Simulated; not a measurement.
**CH3 (doublet): trial inputs and their diagnosis at distance C1–H3 = 2.411 Å**

2 inputs are run for CH3 (doublet) as typed; the log has to tell whether the result can be used and what must change.

Computed with an electronic-structure code, Gaussian basis. Level: the settings change from run to run.

14 further runs of the same task are left out: 11 that didn't finish, 3 set aside as unsound or not needed.

## Step 1: The system

The geometry derives from a PBE0/def2-TZVP stationary point (not a proven minimum). One bond is set to the value named and the two fragments are kept rigid.

4 atoms, charge 0, spin multiplicity 2.

Atoms are counted from 1 here; the program's logs count them from 0.

Bond lengths: C1–H2 1.080 Å, C1–H4 1.080 Å. Angles: H2–C1–H4 120.0°.

## Step 2: Input 1

The input, in.yaml:

```yaml
crystal:
  periodic: [false, false, false]
  atoms:
    - {symbol: C, position_ang: [0.045615, -0.076690, 0.000226]}
    - {symbol: H, position_ang: [1.125546, -0.062665, -0.000095]}
    - {symbol: H, position_ang: [-1.186900, 1.995456, -0.005877]}
    - {symbol: H, position_ang: [-0.482203, -1.018946, 0.003281]}
basis:
  gaussian: {orbitals: 6-31G}
correlation: {method: fic_mrcisd_q, electrons: all, active_space: {window: {electrons: 3, orbitals: 3}}}
scf: {lower_state_search: light}
magnetization: {spin_polarized: true, initial_magnetization: 1}
```

The run is started by

```sh
$ dft run in.yaml --threads 1 --pin off --events-out ev --progress --plain --max-ram 2393MiB
```

The program printed:

```text
Error: invalid value for `correlation.active_space`: it starts from restricted Hartree–Fock orbitals; set hamiltonian.xc: hf without magnetization.spin_polarized
```

Run time: 0.03 s. Hardware: 1 thread of Arm Neoverse V1, shared host.

What is wrong: The run was refused. An active space is asked on unrestricted orbitals. Fix: drop spin_polarized: true.

## Step 3: Input 2

The input, in.yaml:

```yaml
crystal:
  periodic: [false, false, false]
  atoms:
    - {symbol: C, position_ang: [0.045615, -0.076690, 0.000226]}
    - {symbol: H, position_ang: [1.125546, -0.062665, -0.000095]}
    - {symbol: H, position_ang: [-1.186900, 1.995456, -0.005877]}
    - {symbol: H, position_ang: [-0.482203, -1.018946, 0.003281]}
basis:
  gaussian: {orbitals: 6-31G}
magnetization: {spin_polarized: false, initial_magnetization: 2}
correlation: {method: mp2, electrons: valence}
accuracy: high
output: {forces: true}
```

Launched as before.

The program printed:

```text
Error: a molecule whose nuclei and cores have a total charge of 9 cannot have a net charge of 0 together with 2 unpaired electrons
```

It took 0.03 s on 1 thread of Arm Neoverse V1, shared host.

What is wrong: The run was refused. The number of unpaired electrons doesn't fit the electron count. To mend it, make charge and initial_magnetization agree.

## Step 4: Summary

```
input                level    ended                                                            cause    time
    1  MRCISD+Q(3,3)/6-31G  refused                an active space is asked on unrestricted orbitals  0.03 s
    2    MP2 on ROHF/6-31G  refused  the number of unpaired electrons doesn't fit the electron count  0.03 s
```

2 refused.
